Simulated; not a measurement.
Molecular dynamics of CH₅FSi

input.yaml

```yaml
crystal:
  periodic: [false, false, false]
  atoms:
    - { symbol: Si, position_ang: [-0.004117, -0.008634, 0.006456] }
    - { symbol: H, position_ang: [0.381235, -0.179246, 1.435256] }
    - { symbol: F, position_ang: [1.342207, 0.252286, -0.845924] }
    - { symbol: H, position_ang: [-0.874978, 1.192315, -0.129088] }
    - { symbol: C, position_ang: [-0.877415, -1.530085, -0.625985] }
    - { symbol: H, position_ang: [-1.787909, -1.707801, -0.041032] }
    - { symbol: H, position_ang: [-1.169102, -1.418772, -1.675456] }
    - { symbol: H, position_ang: [-0.245222, -2.420062, -0.541227] }
basis:
  gaussian: { orbitals: "6-31G*" }
hamiltonian:
  xc: pbe0
  dispersion: d4
md:
  timestep: 0.5
  n_steps: 300
  ensemble: nvt_langevin
  temperature: 400.0
  initial_velocities: maxwell_boltzmann
  seed: 252916
  friction: 0.01
  temperature_schedule:
    - { n_steps: 75, end_temperature: 400.0 }
    - { n_steps: 225, end_temperature: 100.0 }
```

Launched with:

```bash
$ dft run input.yaml --threads 1 --pin off --max-ram 2048MiB --backend cpu --events-out ev --progress --plain --runs-dir out
```

It starts from a relaxed structure.

Output, in part (step lines, the closing report, with atoms numbered from 0):

```
md step     0: t =     0.00 fs  T =   350.0 K (target 400.0 K)  F+E_penalty+E_count = -11706.92337804 eV  E_kin = 0.361928 eV  (23 SCF iters)
md step     1: t =     0.50 fs  T =   328.4 K (target 400.0 K)  F+E_penalty+E_count = -11706.91496994 eV  E_kin = 0.339540 eV  (24 SCF iters)
md step     2: t =     1.00 fs  T =   326.2 K (target 400.0 K)  F+E_penalty+E_count = -11706.89141716 eV  E_kin = 0.337342 eV  (24 SCF iters)
md step     3: t =     1.50 fs  T =   304.9 K (target 400.0 K)  F+E_penalty+E_count = -11706.85758525 eV  E_kin = 0.315270 eV  (24 SCF iters)
md step     4: t =     2.00 fs  T =   278.0 K (target 400.0 K)  F+E_penalty+E_count = -11706.82161335 eV  E_kin = 0.287436 eV  (24 SCF iters)
md step     5: t =     2.50 fs  T =   235.3 K (target 400.0 K)  F+E_penalty+E_count = -11706.79000912 eV  E_kin = 0.243280 eV  (21 SCF iters)
md step     6: t =     3.00 fs  T =   222.4 K (target 400.0 K)  F+E_penalty+E_count = -11706.76639399 eV  E_kin = 0.229968 eV  (21 SCF iters)
md step     7: t =     3.50 fs  T =   204.1 K (target 400.0 K)  F+E_penalty+E_count = -11706.75417731 eV  E_kin = 0.211105 eV  (21 SCF iters)
[... lines left out ...]
md step   297: t =   148.50 fs  T =   203.0 K (target 104.7 K)  F+E_penalty+E_count = -11706.77071638 eV  E_kin = 0.209941 eV  (24 SCF iters)
md step   298: t =   149.00 fs  T =   198.9 K (target 103.3 K)  F+E_penalty+E_count = -11706.76438231 eV  E_kin = 0.205672 eV  (24 SCF iters)
md step   299: t =   149.50 fs  T =   179.6 K (target 102.0 K)  F+E_penalty+E_count = -11706.75925148 eV  E_kin = 0.185709 eV  (24 SCF iters)
md step   300: t =   150.00 fs  T =   179.2 K (target 100.7 K)  F+E_penalty+E_count = -11706.75339273 eV  E_kin = 0.185302 eV  (23 SCF iters)
Total energy: -11706.75341431 eV, -430.2152528535 hartree
Atom 0 at    -0.175662    -0.288963    -0.061144 Å, force    -0.638203     0.808269    -0.179068 eV/Å
Atom 1 at     0.508478    -0.319575     1.237115 Å, force     0.514147    -0.137550     0.241717 eV/Å
Atom 2 at     0.829390    -0.164563    -1.315764 Å, force     0.207631    -0.221171     0.087717 eV/Å
Atom 3 at    -0.909628     1.026605    -0.030124 Å, force    -0.147018    -0.381878    -0.125900 eV/Å
Atom 4 at    -1.190561    -1.849676    -0.168450 Å, force     1.457826    -0.262668     0.276159 eV/Å
Atom 5 at    -2.058801    -1.809789     0.473094 Å, force    -0.206224    -0.215834     0.488165 eV/Å
Atom 6 at    -1.498200    -2.144441    -1.142765 Å, force    -0.522785     0.112288    -1.180359 eV/Å
Atom 7 at    -0.469608    -2.656932     0.102581 Å, force    -0.665374     0.298544     0.391571 eV/Å
Dipole moment:    -0.236973    -0.220039     0.161311 e Å
```

The steps, from the saved trajectory:

```tsv
time (fs)	T (K)	potential energy less start (eV)
0	350	0.000
5	223	0.154
10	114	0.234
15	151	0.175
20	260	0.111
25	310	0.144
30	260	0.203
35	198	0.275
40	190	0.258
45	234	0.235
50	253	0.217
55	225	0.242
60	255	0.220
65	305	0.128
70	267	0.130
75	269	0.117
80	319	0.075
85	224	0.137
90	214	0.135
95	255	0.124
100	320	0.099
105	245	0.164
110	199	0.191
115	186	0.160
120	214	0.136
125	220	0.149
130	157	0.231
135	225	0.144
140	206	0.149
145	209	0.139
150	179	0.170
```

The run went to its last step. The schedule's set-point averaged 200 K over the second half and the system 222 K. A run of 0.15 ps of so small a system gives no equilibrium averages.

The same pairs are bonded in the first frame and the last. Pairs count as bonded within 1.25 times the sum of covalent radii (0.12 Å more for H–H).

Last frame:

```xyz
8
Properties=species:S:1:pos:R:3
Si -0.176 -0.289 -0.061
H 0.508 -0.320 1.237
F 0.829 -0.165 -1.316
H -0.910 1.027 -0.030
C -1.191 -1.850 -0.168
H -2.059 -1.810 0.473
H -1.498 -2.144 -1.143
H -0.470 -2.657 0.103
```

Run time: 4.8 min on 1 thread of Intel(R) Xeon(R) 6975P-C (Granite Rapids), with other jobs on the host, peak memory 0.13 GiB.
